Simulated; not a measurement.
A short molecular-dynamics run on C$_{3}$H$_{5}$F (`C=C(C)F`).

```yaml
crystal:
  periodic: [false, false, false]
  atoms:
    - {symbol: C, position_ang: [-0.621824, 1.129082, -0.554148]}
    - {symbol: C, position_ang: [-0.039440, -0.054059, -0.477246]}
    - {symbol: C, position_ang: [0.481779, -0.755004, 0.718092]}
    - {symbol: F, position_ang: [0.137648, -0.777607, -1.599956]}
    - {symbol: H, position_ang: [-0.957159, 1.522687, -1.504111]}
    - {symbol: H, position_ang: [-0.768531, 1.717423, 0.340132]}
    - {symbol: H, position_ang: [-0.022635, -1.716953, 0.843378]}
    - {symbol: H, position_ang: [1.550113, -0.957266, 0.603055]}
    - {symbol: H, position_ang: [0.328548, -0.154501, 1.613504]}
basis:
  gaussian: {orbitals: def2-SVP}
hamiltonian: {xc: {name: PBE}, dispersion: d3bjatm}
md: {timestep: 2 fs, n_steps: 30, ensemble: nve, temperature: 1500, initial_velocities: maxwell_boltzmann, seed: 218}
```

```sh
$ dft run in.yaml --threads 4 --pin off --events-out ev --progress --plain --max-ram 10444MiB
```

```csv
step,time (fs),potential energy (eV),kinetic (eV),T (K),conserved (eV)
0,0.0,-5897.5472,1.3572,1500,-5896.1900
1,2.0,-5896.8888,0.8943,988,-5895.9945
2,4.0,-5896.5011,0.5198,574,-5895.9813
3,6.0,-5896.8193,0.7544,834,-5896.0649
4,8.0,-5896.4531,0.4608,509,-5895.9924
5,10.0,-5896.9752,0.7302,807,-5896.2451
6,12.0,-5896.8215,0.6870,759,-5896.1345
7,14.0,-5896.5314,0.4202,464,-5896.1112
8,16.0,-5896.7047,0.5609,620,-5896.1438
9,18.0,-5896.6818,0.5108,565,-5896.1709
10,20.0,-5896.7665,0.5928,655,-5896.1737
11,22.0,-5896.9684,0.8048,889,-5896.1636
12,24.0,-5896.8165,0.6761,747,-5896.1404
13,26.0,-5896.8738,0.7296,806,-5896.1442
14,28.0,-5896.8809,0.6679,738,-5896.2130
15,30.0,-5896.5586,0.4449,492,-5896.1137
16,32.0,-5896.6933,0.5748,635,-5896.1185
17,34.0,-5896.7784,0.6546,723,-5896.1239
18,36.0,-5896.9056,0.7917,875,-5896.1139
19,38.0,-5897.0283,0.8491,938,-5896.1792
20,40.0,-5896.7516,0.6751,746,-5896.0765
21,42.0,-5896.7513,0.6455,713,-5896.1059
22,44.0,-5896.5210,0.4961,548,-5896.0249
23,46.0,-5896.8195,0.7495,828,-5896.0700
24,48.0,-5897.0816,0.9539,1054,-5896.1278
25,50.0,-5896.7243,0.7358,813,-5895.9885
26,52.0,-5896.8084,0.7292,806,-5896.0791
27,54.0,-5896.3573,0.3796,420,-5895.9777
28,56.0,-5896.4267,0.4081,451,-5896.0186
29,58.0,-5896.7923,0.7158,791,-5896.0765
30,60.0,-5896.6532,0.6625,732,-5895.9907
```

Velocities are drawn at the set temperature; a run this short doesn't reach equilibrium.

Frames (Å, forces in eV/Å):

```xyz
9
time=0.0 fs
C    -0.622    1.129   -0.554   -0.304    0.648    0.059
C    -0.039   -0.054   -0.477    0.363   -0.769   -0.056
C     0.482   -0.755    0.718   -0.105    0.185   -0.099
F     0.138   -0.778   -1.600    0.076   -0.279   -0.381
H    -0.957    1.523   -1.504   -0.187    0.216   -0.540
H    -0.769    1.717    0.340   -0.098    0.361    0.499
H    -0.023   -1.717    0.843   -0.227   -0.502    0.072
H     1.550   -0.957    0.603    0.538   -0.132   -0.044
H     0.329   -0.155    1.614   -0.056    0.271    0.491
9
time=2.0 fs
C    -0.607    1.137   -0.547   -2.693    3.123   -3.714
C    -0.057   -0.031   -0.471    1.251   -3.468   -0.593
C     0.488   -0.760    0.698   -1.322   -2.178   -0.140
F     0.147   -0.787   -1.590   -0.216    0.207   -0.205
H    -1.101    1.551   -1.632    1.562   -1.084    3.028
H    -0.738    1.712    0.344   -0.259    0.750    0.794
H    -0.023   -1.804    0.952    0.787    1.514   -1.130
H     1.551   -0.930    0.533    0.650   -0.129    0.296
H     0.233   -0.243    1.583    0.240    1.266    1.665
9
time=4.0 fs
C    -0.601    1.155   -0.551   -3.318    3.709   -2.838
C    -0.070   -0.020   -0.466    1.395   -4.202   -0.864
C     0.489   -0.772    0.678   -1.300   -1.430    1.970
F     0.155   -0.797   -1.581   -0.440    0.483   -0.249
H    -1.186    1.538   -1.644    2.042   -0.995    3.269
H    -0.717    1.735    0.379   -0.182    0.146   -0.285
H     0.007   -1.832    1.018    0.824    1.686   -1.787
H     1.576   -0.908    0.475   -0.117   -0.007    0.698
H     0.146   -0.283    1.616    1.095    0.609    0.087
9
time=6.0 fs
C    -0.606    1.185   -0.565   -1.994    1.609   -0.355
C    -0.079   -0.022   -0.464    0.759   -2.699   -0.888
C     0.487   -0.788    0.664   -0.530    0.376    2.950
F     0.163   -0.805   -1.571   -0.604    0.568   -0.422
H    -1.192    1.488   -1.531    1.379   -0.203    1.566
H    -0.703    1.764    0.402   -0.130   -0.321   -1.032
H     0.068   -1.796    1.015    0.191    0.428   -1.684
H     1.597   -0.886    0.443   -0.679    0.059    0.919
H     0.102   -0.299    1.652    1.609    0.184   -1.055
9
time=8.0 fs
C    -0.617    1.219   -0.580    3.534   -3.078    6.729
C    -0.086   -0.032   -0.465    0.025   -0.441   -0.817
C     0.483   -0.803    0.659    0.765    3.631    2.074
F     0.170   -0.812   -1.563   -0.736    0.534   -0.619
H    -1.146    1.429   -1.358   -3.238    2.044   -5.738
H    -0.694    1.781    0.386   -0.165   -0.191   -0.738
H     0.137   -1.744    0.948   -1.110   -2.680   -0.712
H     1.592   -0.862    0.447   -0.497    0.046    0.825
H     0.118   -0.309    1.648    1.423    0.133   -1.004
9
time=10.0 fs
C    -0.616    1.245   -0.573    1.452   -4.070    1.139
C    -0.093   -0.044   -0.469   -0.214    1.015   -0.656
C     0.481   -0.807    0.661    0.437    2.641    1.124
F     0.175   -0.818   -1.556   -0.840    0.474   -0.793
H    -1.223    1.448   -1.405   -0.599    0.886   -1.784
H    -0.691    1.790    0.342   -0.285    0.674    0.875
H     0.163   -1.794    0.854   -0.905   -1.951   -0.570
H     1.567   -0.836    0.482    0.366   -0.042    0.424
H     0.190   -0.313    1.605    0.588    0.373    0.242
9
time=12.0 fs
C    -0.611    1.256   -0.563   -1.124   -3.587   -3.028
C    -0.100   -0.053   -0.474   -0.100    1.848   -0.274
C     0.481   -0.802    0.667   -0.393   -1.353   -0.466
F     0.178   -0.823   -1.551   -0.903    0.417   -0.932
H    -1.323    1.502   -1.520    2.145   -0.224    2.045
H    -0.699    1.825    0.331   -0.292    0.711    1.095
H     0.154   -1.919    0.737    0.167    1.628   -0.287
H     1.557   -0.811    0.533    0.935   -0.195   -0.077
H     0.284   -0.303    1.572   -0.435    0.755    1.924
9
time=14.0 fs
C    -0.610    1.257   -0.562   -1.774   -1.997   -1.984
C    -0.107   -0.056   -0.481    0.240    2.103    0.304
C     0.479   -0.801    0.671    0.007   -1.525   -0.038
F     0.180   -0.827   -1.548   -0.935    0.369   -1.053
H    -1.342    1.547   -1.557    2.500   -0.567    2.565
H    -0.718    1.888    0.363   -0.022   -0.607   -0.625
H     0.152   -1.982    0.610    0.490    2.758    0.506
H     1.583   -0.794    0.582    0.230   -0.295   -0.402
H     0.361   -0.264    1.613   -0.736   -0.240    0.727
9
time=16.0 fs
C    -0.614    1.251   -0.568   -1.263   -1.136   -0.245
C    -0.114   -0.052   -0.486    0.697    1.946    0.849
C     0.478   -0.805    0.675    0.957    0.163    0.814
F     0.179   -0.831   -1.547   -0.955    0.379   -1.071
H    -1.264    1.570   -1.495    1.619   -0.418    1.342
H    -0.739    1.927    0.370    0.211   -1.336   -1.297
H     0.169   -1.939    0.502    0.312    1.969    1.115
H     1.617   -0.789    0.615   -0.696   -0.267   -0.560
H     0.410   -0.235    1.681   -0.881   -1.300   -0.946
9
time=18.0 fs
C    -0.623    1.241   -0.574    1.633   -2.612    3.839
C    -0.118   -0.042   -0.489    1.163    1.452    1.136
C     0.479   -0.809    0.682    1.708    3.144    0.936
F     0.177   -0.833   -1.547   -0.953    0.500   -0.899
H    -1.125    1.577   -1.382   -1.506    1.280   -3.633
H    -0.751    1.915    0.328    0.257   -1.023   -0.503
H     0.197   -1.820    0.437   -0.493   -1.153    1.020
H     1.625   -0.793    0.626   -0.830   -0.135   -0.615
H     0.425   -0.255    1.713   -0.979   -1.453   -1.281
9
time=20.0 fs
C    -0.626    1.223   -0.568    0.967   -2.502    1.084
C    -0.119   -0.027   -0.489    1.680    0.105    1.123
C     0.486   -0.803    0.691    1.424    4.419   -0.043
F     0.173   -0.835   -1.550   -0.897    0.753   -0.558
H    -1.043    1.633   -1.408   -0.976    0.956   -3.060
H    -0.753    1.863    0.266    0.007    0.433    1.627
H     0.207   -1.746    0.411   -1.159   -3.534    0.485
H     1.601   -0.803    0.614   -0.053    0.029   -0.570
H     0.403   -0.331    1.696   -0.993   -0.660   -0.088
9
time=22.0 fs
C    -0.626    1.197   -0.559   -1.346    1.392   -3.842
C    -0.115   -0.012   -0.484    2.220   -2.099    0.928
C     0.498   -0.782    0.701   -0.688   -0.377   -3.149
F     0.166   -0.835   -1.554   -0.761    1.021   -0.198
H    -0.998    1.726   -1.552    0.799   -1.368    1.599
H    -0.755    1.829    0.267   -0.134    0.850    1.903
H     0.172   -1.807    0.404   -0.038   -0.050    1.118
H     1.575   -0.811    0.581    0.932    0.100   -0.359
H     0.343   -0.432    1.675   -0.985    0.531    2.001
9
time=24.0 fs
C    -0.630    1.176   -0.562   -1.989    4.800   -2.610
C    -0.103   -0.003   -0.477    2.271   -3.537    0.552
C     0.507   -0.763    0.700   -1.700   -2.169   -1.652
F     0.159   -0.833   -1.558   -0.547    1.123    0.036
H    -0.923    1.766   -1.634    0.719   -1.941    2.790
H    -0.762    1.827    0.340    0.108   -0.571   -0.445
H     0.136   -1.870    0.439    0.680    1.777    0.982
H     1.585   -0.816    0.533    0.603    0.128    0.141
H     0.245   -0.512    1.731   -0.146    0.389    0.206
9
time=26.0 fs
C    -0.641    1.170   -0.573   -1.056    4.197   -0.602
C    -0.084   -0.006   -0.468    1.300   -2.740   -0.021
C     0.511   -0.751    0.694   -1.491   -2.469    0.743
F     0.150   -0.829   -1.563   -0.284    1.038    0.143
H    -0.821    1.732   -1.609    0.088   -1.399    2.072
H    -0.766    1.803    0.397    0.156   -0.979   -1.573
H     0.126   -1.865    0.512    0.794    1.705    0.338
H     1.618   -0.816    0.491   -0.459    0.171    0.703
H     0.142   -0.578    1.795    0.951    0.476   -1.804
9
time=28.0 fs
C    -0.655    1.177   -0.586    0.935   -0.710    3.730
C    -0.060   -0.018   -0.459   -0.383   -0.546   -0.769
C     0.510   -0.746    0.691   -0.585   -1.401    1.736
F     0.141   -0.823   -1.567    0.007    0.828    0.166
H    -0.715    1.645   -1.505   -0.743    1.163   -2.412
H    -0.763    1.741    0.393   -0.015   -0.289   -1.134
H     0.146   -1.795    0.597    0.283   -0.181   -0.478
H     1.633   -0.809    0.476   -0.871    0.180    1.007
H     0.075   -0.626    1.790    1.373    0.955   -1.846
9
time=30.0 fs
C    -0.666    1.182   -0.588    1.990   -4.326    3.459
C    -0.038   -0.031   -0.452   -1.757    1.038   -1.414
C     0.508   -0.746    0.693    0.516    0.666    1.051
F     0.131   -0.815   -1.570    0.278    0.591    0.117
H    -0.637    1.602   -1.493   -0.696    2.083   -4.089
H    -0.760    1.669    0.346   -0.350    1.285    1.077
H     0.177   -1.731    0.665   -0.563   -2.999   -1.046
H     1.615   -0.796    0.499   -0.328    0.149    0.986
H     0.060   -0.637    1.715    0.910    1.512   -0.140
9
time=32.0 fs
C    -0.671    1.173   -0.578    2.508   -2.564   -2.984
C    -0.022   -0.042   -0.450   -2.306    1.542   -1.740
C     0.507   -0.744    0.698    0.199   -1.524   -1.129
F     0.123   -0.805   -1.573    0.479    0.354   -0.022
H    -0.586    1.638   -1.638   -0.890   -0.489    1.726
H    -0.771    1.645    0.340   -0.459    1.875    1.845
H     0.187   -1.783    0.692   -0.034   -1.162   -0.920
H     1.584   -0.777    0.560    0.839    0.105    0.700
H     0.081   -0.590    1.634   -0.337    1.863    2.524
9
time=34.0 fs
C    -0.668    1.156   -0.578    1.950    0.166   -1.457
C    -0.013   -0.047   -0.453   -2.093    1.343   -1.543
C     0.506   -0.747    0.700   -0.964   -3.124    0.292
F     0.115   -0.796   -1.577    0.597    0.076   -0.288
H    -0.569    1.656   -1.716   -0.954   -1.144    3.144
H    -0.800    1.694    0.405   -0.018    0.163   -1.119
H     0.195   -1.879    0.685    0.477    1.411   -0.407
H     1.585   -0.753    0.648    1.019    0.090    0.364
H     0.088   -0.471    1.649   -0.014    1.019    1.014
9
time=36.0 fs
C    -0.658    1.139   -0.582    1.097    1.734    0.271
C    -0.011   -0.048   -0.462   -1.365    0.592   -0.718
C     0.503   -0.760    0.703   -0.447   -1.767    2.390
F     0.108   -0.785   -1.581    0.644   -0.222   -0.637
H    -0.589    1.631   -1.675   -0.847   -0.911    2.397
H    -0.829    1.749    0.427    0.313   -0.888   -2.282
H     0.222   -1.920    0.661    0.393    2.066    0.085
H     1.626   -0.727    0.750   -0.406    0.032   -0.063
H     0.095   -0.314    1.704    0.619   -0.635   -1.442
9
time=38.0 fs
C    -0.645    1.129   -0.586    0.459    0.882    3.354
C    -0.013   -0.047   -0.473   -0.476   -0.349    0.369
C     0.498   -0.779    0.713    0.695    1.160    2.462
F     0.103   -0.776   -1.586    0.644   -0.490   -0.951
H    -0.641    1.570   -1.541   -0.714    0.761   -1.664
H    -0.847    1.769    0.361    0.361   -0.911   -1.523
H     0.264   -1.883    0.641   -0.114    0.777    0.428
H     1.651   -0.699    0.849   -1.288   -0.110   -0.582
H     0.126   -0.181    1.703    0.432   -1.720   -1.892
9
time=40.0 fs
C    -0.630    1.120   -0.578    0.725   -1.132    3.326
C    -0.017   -0.047   -0.482    0.400   -1.236    1.151
C     0.495   -0.793    0.732    1.389    4.777    1.210
F     0.099   -0.767   -1.593    0.588   -0.668   -1.112
H    -0.721    1.538   -1.472   -0.949    1.842   -4.758
H    -0.850    1.755    0.238   -0.136    0.698    1.472
H     0.301   -1.816    0.637   -0.876   -2.223    0.499
H     1.626   -0.675    0.926   -0.872   -0.230   -0.939
H     0.173   -0.114    1.630   -0.269   -1.829   -0.849
9
time=42.0 fs
C    -0.613    1.109   -0.561   -0.520    1.255   -4.123
C    -0.019   -0.051   -0.488    1.208   -2.141    1.413
C     0.497   -0.793    0.754    0.762    2.451   -1.941
F     0.096   -0.760   -1.603    0.510   -0.780   -1.093
H    -0.836    1.577   -1.584    0.141   -0.982    0.964
H    -0.859    1.768    0.170   -0.538    1.930    3.161
H     0.305   -1.834    0.653   -0.797   -1.369    0.675
H     1.569   -0.660    0.967    0.773   -0.227   -0.948
H     0.210   -0.117    1.524   -1.538   -0.136    1.891
9
time=44.0 fs
C    -0.598    1.101   -0.556   -2.653    4.947   -2.656
C    -0.018   -0.062   -0.489    1.378   -2.229    1.407
C     0.501   -0.784    0.770   -0.405   -1.322   -3.636
F     0.095   -0.754   -1.614    0.470   -0.901   -0.970
H    -0.947    1.579   -1.659    0.982   -1.616    2.668
H    -0.888    1.854    0.224    0.577   -0.964   -0.007
H     0.278   -1.905    0.694   -0.215    1.282    0.736
H     1.540   -0.654    0.972    1.923   -0.176   -0.678
H     0.188   -0.125    1.491   -2.058    0.978    3.136
9
time=46.0 fs
C    -0.591    1.109   -0.560   -2.700    4.261   -1.070
C    -0.012   -0.080   -0.486    0.506   -0.630    1.192
C     0.504   -0.780    0.774   -0.868    0.213   -0.347
F     0.094   -0.750   -1.628    0.451   -0.975   -0.715
H    -1.019    1.518   -1.633    1.226   -1.208    2.369
H    -0.895    1.904    0.277    0.986   -2.052   -1.273
H     0.243   -1.926    0.763    0.147    1.926    0.385
H     1.586   -0.655    0.951    0.372   -0.253   -0.494
H     0.087   -0.096    1.577   -0.121   -1.282   -0.048
9
time=48.0 fs
C    -0.593    1.131   -0.567   -0.455    0.276    1.636
C    -0.004   -0.100   -0.479   -0.747    1.691    0.653
C     0.504   -0.775    0.777   -0.300    1.412    1.420
F     0.094   -0.749   -1.643    0.422   -0.948   -0.255
H    -1.045    1.412   -1.515    0.131    0.134   -0.600
H    -0.865    1.875    0.282    0.737   -1.471   -0.935
H     0.213   -1.874    0.847    0.185    0.945   -0.042
H     1.646   -0.665    0.911   -1.216   -0.277   -0.221
H    -0.018   -0.116    1.662    1.242   -1.761   -1.655
9
time=50.0 fs
C    -0.597    1.154   -0.569    3.244   -4.510    3.790
C     0.001   -0.115   -0.470   -1.590    3.204   -0.128
C     0.503   -0.766    0.785    0.213    2.335    1.334
F     0.095   -0.749   -1.659    0.359   -0.790    0.391
H    -1.066    1.310   -1.421   -2.209    1.301   -4.913
H    -0.806    1.790    0.250   -0.071    0.722    1.325
H     0.191   -1.786    0.930   -0.151   -1.216   -0.311
H     1.659   -0.686    0.862   -1.435   -0.162    0.179
H    -0.076   -0.203    1.684    1.641   -0.884   -1.667
9
time=52.0 fs
C    -0.590    1.162   -0.559    0.860   -5.344   -2.892
C     0.001   -0.119   -0.462   -1.776    3.295   -0.889
C     0.502   -0.749    0.797    0.134    0.716   -0.480
F     0.097   -0.750   -1.674    0.289   -0.552    1.072
H    -1.171    1.258   -1.515    0.667    0.646    0.525
H    -0.750    1.732    0.270   -0.571    2.005    2.669
H     0.163   -1.744    1.000   -0.095   -1.785   -0.729
H     1.617   -0.713    0.821   -0.256    0.008    0.558
H    -0.071   -0.324    1.641    0.749    1.011    0.166
9
time=54.0 fs
C    -0.580    1.153   -0.558   -1.213   -2.272   -1.085
C    -0.005   -0.113   -0.456   -1.404    2.349   -1.323
C     0.503   -0.730    0.808   -0.369   -2.621   -3.104
F     0.099   -0.753   -1.686    0.210   -0.322    1.598
H    -1.251    1.231   -1.588    1.897    0.588    2.528
H    -0.716    1.751    0.392   -0.118   -0.272   -1.078
H     0.131   -1.770    1.043    0.506   -0.250   -1.331
H     1.565   -0.739    0.800    1.582    0.063    0.701
H    -0.038   -0.407    1.605   -1.091    2.736    3.094
9
time=56.0 fs
C    -0.574    1.137   -0.561   -1.922   -0.054    0.579
C    -0.015   -0.099   -0.454   -0.508    0.788   -1.329
C     0.502   -0.719    0.808   -1.813   -2.619   -0.562
F     0.102   -0.756   -1.696    0.097   -0.109    1.938
H    -1.258    1.227   -1.565    1.838    0.626    2.312
H    -0.686    1.760    0.472   -0.046   -1.137   -2.644
H     0.119   -1.806    1.035    0.727    0.918   -1.379
H     1.574   -0.763    0.807    1.178    0.100    0.585
H    -0.046   -0.384    1.688    0.449    1.486    0.501
9
time=58.0 fs
C    -0.574    1.120   -0.562   -1.019    1.084    2.504
C    -0.027   -0.083   -0.457    0.696   -1.068   -1.068
C     0.495   -0.717    0.807   -0.775   -1.502    1.370
F     0.105   -0.760   -1.701   -0.030    0.064    2.139
H    -1.195    1.246   -1.453    0.195    0.912   -0.264
H    -0.658    1.725    0.451   -0.151   -0.839   -2.186
H     0.134   -1.807    0.974    0.463    0.987   -0.918
H     1.628   -0.784    0.836   -0.804    0.283    0.284
H    -0.037   -0.305    1.789    1.423    0.079   -1.862
9
time=60.0 fs
C    -0.578    1.107   -0.555    1.232   -0.114    3.379
C    -0.036   -0.070   -0.463    1.752   -2.671   -0.819
C     0.486   -0.719    0.810    0.665    0.487    1.227
F     0.108   -0.764   -1.702   -0.124    0.190    2.228
H    -1.125    1.301   -1.352   -2.520    1.725   -4.511
H    -0.636    1.658    0.347   -0.353    1.055    1.116
H     0.168   -1.770    0.877   -0.223   -0.350   -0.200
H     1.652   -0.794    0.876   -1.558    0.390   -0.088
H     0.027   -0.223    1.820    1.129   -0.714   -2.332
```

It took 18 s on 4 threads of an Arm Neoverse V1 on a shared host, with 0.11 GiB of host memory at the peak.
